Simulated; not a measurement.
A run for the program: R-CCSD(T)/aug-cc-pVQZ on HF (SMILES F).

Input:
```yaml
crystal:
  periodic: [false, false, false]
  atoms:
    - {symbol: F, position_ang: [-0.08442001, 0.71660412, -0.14915627]}
    - {symbol: H, position_ang: [-0.04780698, 0.55089004, 0.76703706]}
basis:
  gaussian:
    orbitals: aug-cc-pVQZ
magnetization: {spin_polarized: false}
correlation: {method: ccsd_t, electrons: outside_noble_gas}
scf: {lower_state_search: off}
```

Program output:

```
WARN dft: RAYON_NUM_THREADS=2 ignored (pool sized by the plan → 2); use --threads N
Functional definition: HF
these checks for a lower state are left out or cut short: stability, starts, cluster_reference, orbital_swaps, neighbouring_geometries, increment
integrals: 0.21 GiB planned
773 factors; integrals over basis functions are off by at most 1.2e-3 eV
mean field: 0.18 GiB planned
mean field evaluation 1: about -2721.9994 eV, gradient 2.5e1 eV
mean field evaluation 2: about -2721.9994 eV, gradient 2.5e1 eV
mean field evaluation 4: about -2722.9736 eV, gradient 1.2e0 eV
mean field evaluation 8: about -2722.9787 eV, gradient 6.2e-5 eV
mean field -2722.97865610 eV, -100.0676199106 hartree, gradient 1.7e-6 eV, S^2 0.000000; 0 other end points of the search recorded, 0 dependent functions left out
1 core orbitals not correlated
reference -2722.97865610 eV, -100.0676199106 hartree; 4, 4 occupied and 121, 121 virtual orbitals, 773 factors
second order -8.21666231 eV of doubles, -0.00000000 eV of singles
coupled cluster: 0.45 GiB planned
cycle   1  -8.04163023 eV  change    1.8e-1 eV  update   4.6e-2
cycle   2  -8.16920237 eV  change   -1.3e-1 eV  update   1.3e-2
cycle   3  -8.20063277 eV  change   -3.1e-2 eV  update   5.3e-3
cycle   4  -8.19570403 eV  change    4.9e-3 eV  update   9.6e-4
cycle   5  -8.19531116 eV  change    3.9e-4 eV  update   3.1e-4
cycle   6  -8.19542202 eV  change   -1.1e-4 eV  update   7.6e-5
cycle   7  -8.19540392 eV  change    1.8e-5 eV  update   2.3e-5
cycle   8  -8.19539254 eV  change    1.1e-5 eV  update   6.2e-6
cycle   9  -8.19539076 eV  change    1.8e-6 eV  update   1.8e-6
perturbative correction -0.22792752 eV, -0.0083761819 hartree
Total energy: -2731.40197439 eV, -100.3771711481 hartree
Checks for a lower state left out: stability, starts, cluster_reference, orbital_swaps, neighbouring_geometries, increment
```

The calculation finished and met its thresholds.

Cost: about 6 core-seconds (a rough figure).
